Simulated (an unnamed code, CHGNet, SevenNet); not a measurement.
**How the lattice parameter a of cubic perovskite KNbO3 (cubic high-temperature phase) moves with the method**

No measured value is used here.

```json
[
 {"level (code)": "CHGNet-r²SCAN (CHGNet)", "value (Å)": "4.029"},
 {"level (code)": "SevenNet-0 (SevenNet)", "value (Å)": "4.058"},
 {"level (code)": "SevenNet-l3i5 (SevenNet)", "value (Å)": "4.057"},
 {"level (code)": "LDA (unnamed code)", "value (Å)": "…"},
 {"level (code)": "PBE (unnamed code)", "value (Å)": "4.026"},
 {"level (code)": "PBEsol (unnamed code)", "value (Å)": "…"},
 {"level (code)": "r²SCAN (unnamed code)", "value (Å)": "3.996"},
 {"level (code)": "HSE06 (unnamed code)", "value (Å)": "3.981"}
]
```

**Question.** Fill in the missing entries.

**Answer.** 
- LDA (unnamed code), value (Å): 3.954
- PBEsol (unnamed code), value (Å): 3.986

CHGNet-r²SCAN, SevenNet-0, SevenNet-l3i5, LDA, PBE, PBEsol, r²SCAN, HSE06: the relaxation could not lower the start's symmetry, so the cell can be a saddle point above a distorted one. Cutoffs and k meshes differ between the levels. The unnamed code's density-functional and Hartree–Fock values are scalar-relativistic unless marked +SOC, with PAW data made under PBE.

Machine-learned potentials (CHGNet-r²SCAN, SevenNet-0, SevenNet-l3i5) are trained on DFT data, which may include these solids.
